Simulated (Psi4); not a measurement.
# C2HClO (chloroketene): HF/cc-pVTZ (sweep point 2)

What is the vertical singlet–triplet gap of C2HClO (chloroketene) at HF/cc-pVTZ (sweep point 2)? 

Program for the calculation: Psi4 1.11.

## (1) The molecule

C2HClO has 5 atoms, charge 0, and is taken as a singlet. SMILES: `O=C=CCl`. Geometry: relaxed at GFN2-xTB.

Bond lengths: O1–C2 1.160 Å, C2–C3 1.296 Å, C3–Cl4 1.746 Å, C3–H5 1.073 Å. Angles: O1–C2–C3 179.7°, C2–C3–Cl4 120.4°, C2–C3–H5 123.6°, Cl4–C3–H5 116.0°.

## (2) A single-point energy at HF/cc-pVTZ (sweep point 2)

calc.inp reads:

```
memory 1600 MB

molecule system {
  O      0.40169908    -2.71156802     2.61602346
  C      0.29211386    -1.11242508     1.12066428
  C      0.18237747     0.67580386    -0.54966464
  Cl    -2.63732068     1.29746706    -2.14621865
  H      1.76113026     1.85074107    -1.04078556
  units au
  symmetry c1
}

set {
  reference rhf
  puream true
  scf_type pk
}

e_tot = energy('hf/cc-pVTZ')
```

Command:

```bash
$ psi4 -i calc.inp -o calc.out -n 1
```

calc.out:

```text
[...]
  Running in c1 symmetry.
[...]
  Nuclear repulsion =  127.387468290831208
[...]
  Multiplicity = 1
[...]
  Nalpha       = 19
  Nbeta        = 19
[...]
    Number of basis functions: 138
[...]
   @RHF iter   1:  -610.64733936888365   -5.96424e-01   2.56356e-03 DIIS/ADIIS
[...]
   @RHF iter   9:  -610.70388271088359   -1.33475e-07   4.54027e-07 DIIS
[...]
    Orbital Energies [Eh]
    ---------------------
    Doubly Occupied:
       1A   -104.860969     2A    -20.648238     3A    -11.398971
       4A    -11.304395     5A    -10.584750     6A     -8.051725
       7A     -8.049619     8A     -8.049444     9A     -1.491963
      10A     -1.173984    11A     -1.023678    12A     -0.773424
      13A     -0.719925    14A     -0.666825    15A     -0.647039
      16A     -0.570467    17A     -0.518679    18A     -0.474181
      19A     -0.365136
[...]
  @RHF Final Energy:  -610.70388271088359
   => Energetics <=
    Nuclear Repulsion Energy =            127.3874682908312082
    One-Electron Energy =               -1093.4358106699833115
    Two-Electron Energy =                 355.3444596682685415
    Total Energy =                       -610.7038827108835903
[...]
 Multipole Moments:
 ------------------------------------------------------------------------------------
     Multipole            Electronic (a.u.)      Nuclear  (a.u.)        Total (a.u.)
 ------------------------------------------------------------------------------------
 L = 1.  Multiply by 2.5417464519 to convert [e a0] to [Debye]
 Dipole X            :         -1.7156215            2.1669285            0.4513069
 Dipole Y            :          0.0622437            0.2829646            0.3452083
 Dipole Z            :         -0.6835673            0.5351395           -0.1484277
 Magnitude           :                                                    0.5872627
[...]
```

Wall time 7.5 s (1 thread of Intel Xeon 6975P-C (Granite Rapids), shared host); peak memory 1.1 GiB.

## (3) The triplet, same level

job.inp reads:

```
memory 1600 MB

molecule geom {
  0 3
  O      0.40169908    -2.71156802     2.61602346
  C      0.29211386    -1.11242508     1.12066428
  C      0.18237747     0.67580386    -0.54966464
  Cl    -2.63732068     1.29746706    -2.14621865
  H      1.76113026     1.85074107    -1.04078556
  units au
  symmetry c1
}

set basis cc-pVTZ
set reference uhf
set puream true
set scf_type pk
set maxiter 150

result, w = energy("scf", return_wfn=True)
```

Command:

```bash
$ psi4 -n 1 job.inp job.out
```

job.out:

```text
[...]
  Running in c1 symmetry.
[...]
  Nuclear repulsion =  127.387468290831208
[...]
  Multiplicity = 3
[...]
  Nalpha       = 20
  Nbeta        = 18
[...]
    Number of basis functions: 138
[...]
   @UHF iter   1:  -610.53079238381588   -4.79877e-01   2.70339e-03 ADIIS/DIIS
[...]
   @UHF iter  13:  -610.62270368934981   -2.79558e-07   8.95320e-07 DIIS
[...]
   @S^2 Observed:                2.055550528E+00
[...]
    Orbital Energies [Eh]
    ---------------------
    Alpha Occupied:
       1A   -104.859967     2A    -20.634652     3A    -11.369098
       4A    -11.322825     5A    -10.585915     6A     -8.054599
       7A     -8.052387     8A     -8.049510     9A     -1.489792
      10A     -1.209918    11A     -1.062111    12A     -0.798018
      13A     -0.737057    14A     -0.705909    15A     -0.672147
      16A     -0.623124    17A     -0.558512    18A     -0.481357
      19A     -0.423514    20A     -0.288104
    Alpha Virtual:
      21A      0.126018    22A      0.191319    23A      0.208437
      24A      0.240850    25A      0.311551    26A      0.383156
[...]
  @UHF Final Energy:  -610.62270368934981
   => Energetics <=
    Nuclear Repulsion Energy =            127.3874682908312082
    One-Electron Energy =               -1093.5264612905348258
    Two-Electron Energy =                 355.5162893103538408
    Total Energy =                       -610.6227036893498052
  UHF NO Occupations:
  HONO-2 :   18  A 1.9815268
  HONO-1 :   19  A 1.0000000
[...]
 Multipole Moments:
 ------------------------------------------------------------------------------------
     Multipole            Electronic (a.u.)      Nuclear  (a.u.)        Total (a.u.)
 ------------------------------------------------------------------------------------
 L = 1.  Multiply by 2.5417464519 to convert [e a0] to [Debye]
 Dipole X            :         -1.7166951            2.1669285            0.4502334
 Dipole Y            :          0.3188375            0.2829646            0.6018021
 Dipole Z            :         -0.9180708            0.5351395           -0.3829313
 Magnitude           :                                                    0.8435118
[...]
```

Wall time 9.6 s (1 thread of Intel Xeon 6975P-C (Granite Rapids), shared host); peak memory 1.1 GiB.

## (4) Summary of results

At HF/cc-pVTZ (sweep point 2):

| quantity | value |
| --- | --- |
| singlet: total energy | -610.70388 Eh |
| singlet: dipole moment | 1.49 D |
| singlet: HOMO energy | -9.94 eV |
| singlet: LUMO energy | 2.22 eV |
| singlet: HOMO–LUMO gap | 12.16 eV |
| triplet: total energy | -610.62270 Eh |
| triplet: dipole moment | 2.14 D |
| triplet: HOMO energy (highest over α and β) | -7.84 eV |
| triplet: LUMO energy (lowest over α and β) | 0.07 eV |
| triplet: ⟨S²⟩ | 2.056 |
| vertical energy of the triplet above the singlet | 2.209 eV |

In words: At this shape the triplet lies 2.21 eV (213 kJ/mol) above the singlet.
